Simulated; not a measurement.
# CH₂N+ (quintet): trial inputs and their diagnosis

2 inputs are run for CH₂N+ (quintet) as typed; the log has to tell whether the result can be used and what must change.

Method: the settings change from run to run; program: unnamed code, Gaussian basis.

29 further runs of the same task are left out: 10 that didn't finish, 19 set aside as unsound or not needed.

### Step 1. The geometry

The geometry is a PBE0/def2-TZVP stationary point (not a proven minimum) of the parent state, kept for this charge and spin.

4 atoms, charge 1, spin multiplicity 5.

Atoms are counted from 1 here; the program's logs count them from 0.

Bond lengths: N1–C2 1.483 Å, C2–H3 1.088 Å, C2–H4 1.088 Å. Angles: N1–C2–H3 115.8°, N1–C2–H4 115.8°, H3–C2–H4 117.5°.

### Step 2. Attempt 1

in.yaml reads:

```yaml
crystal:
  periodic: [false, false, false]
  atoms:
    - {symbol: N, position_ang: [-0.031501, 0.000001, 0.775533]}
    - {symbol: C, position_ang: [0.070814, -0.000001, -0.703585]}
    - {symbol: H, position_ang: [-0.203041, -0.930186, -1.196548]}
    - {symbol: H, position_ang: [-0.203042, 0.930183, -1.196550]}
basis:
  gaussian: {orbitals: def2-mTZVP}
total_charge: 1
magnetization: {spin_polarized: false, initial_magnetization: 5}
hamiltonian: {xc: hf}
output: {orbitals: {seedname: orbitals}}
```

Run with:

```bash
$ dft run in.yaml --threads 1 --pin off --events-out ev --progress --plain --max-ram 2393MiB
```

Output:

```text
Error: a molecule whose nuclei and cores have a total charge of 15 cannot have a net charge of 1 together with 5 unpaired electrons
```

It took 0.03 s on 1 thread of Arm Neoverse V2, shared host.

**Diagnosis.** The run was refused. The number of unpaired electrons doesn't fit the electron count. Cure: make charge and initial_magnetization agree.

### Step 3. Attempt 2

in.yaml reads:

```yaml
crystal:
  periodic: [false, false, false]
  atoms:
    - {symbol: N, position_ang: [-0.031501, 0.000001, 0.775533]}
    - {symbol: C, position_ang: [0.070814, -0.000001, -0.703585]}
    - {symbol: H, position_ang: [-0.203041, -0.930186, -1.196548]}
    - {symbol: H, position_ang: [-0.203042, 0.930183, -1.196550]}
basis:
  gaussian: {orbitals: cc-pVDZ, point_charges: [{charge: 0.50, position_ang: [4.756, -0.852, 0.308]}]}
total_charge: 1
magnetization: {spin_polarized: false, initial_magnetization: 4}
correlation: {method: sc_nevpt2, electrons: outside_noble_gas}
output: {forces: true}
```

Launched as before.

Output:

```text
Error: this correlation method needs an active space: name one as the reference
```

It took 0.03 s on 1 thread of Arm Neoverse V2, shared host.

What is wrong: The run was refused. This method needs an active space and has none. Fix: add an active_space block.

### Step 4. Summary

```tsv
attempt	level	ended	cause	time
1	HF/def2-mTZVP	refused	the number of unpaired electrons doesn't fit the electron count	0.03 s
2	'sc_nevpt2'/cc-pVDZ	refused	this method needs an active space and has none	0.03 s
```

2 refused.
